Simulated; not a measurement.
Species: CH$_{2}$BCl$_{2}$S, charge 0, multiplicity 2. It need not be the lowest isomer of its formula. 
Structure (B3LYP-D3(BJ)/def2-TZVP minimum search):
SMILES: S(B(Cl)Cl)[CH2]
```xyz
7

C     -2.4440    -0.1457     0.3605
S     -0.9813    -0.9734     0.6468
B      0.3361     0.0275    -0.0537
Cl     0.0655     1.5586    -0.8627
Cl     1.9638    -0.6099     0.1092
H     -2.4699     0.8001    -0.1554
H     -3.3440    -0.6166     0.7223
```
Charge 0, spin multiplicity 2.


Property: enthalpy of formation at 298 K (from the atomisation energy, B3LYP-D3(BJ)/def2-TZVP harmonic zero-point and thermal terms from the program, and the atoms' enthalpies of formation in the G2/97 table, which holds older values for B and Si; no spin-orbit terms, and no core term in the frozen-core levels), in kcal/mol. Cores are frozen in the correlated levels unless marked. Open shells are spin-unrestricted. No spin-orbit coupling. No relativistic terms. The coupled-cluster limit lacks core correlation, which all-electron functionals hold. CBS(X,Y): correlation extrapolated as X^-3; Hartree-Fock from the larger set.

```json
[
 {"level": "BLYP-D3(BJ)/def2-TZVPD", "program": "unnamed code + dftd3", "enthalpy of formation at 298 K (kcal/mol)": "-37.1"},
 {"level": "BLYP-D4/def2-TZVPD", "program": "unnamed code + dftd4", "enthalpy of formation at 298 K (kcal/mol)": "-37.2"}
]
```

### Question
Estimate the value at CCSD(T)/CBS(cc-pV(T+d)Z,cc-pV(Q+d)Z) as computed with an electronic-structure code.

### Answer
-36.9 kcal/mol, so BLYP-D4/def2-TZVPD differs from it by -0.3 kcal/mol.
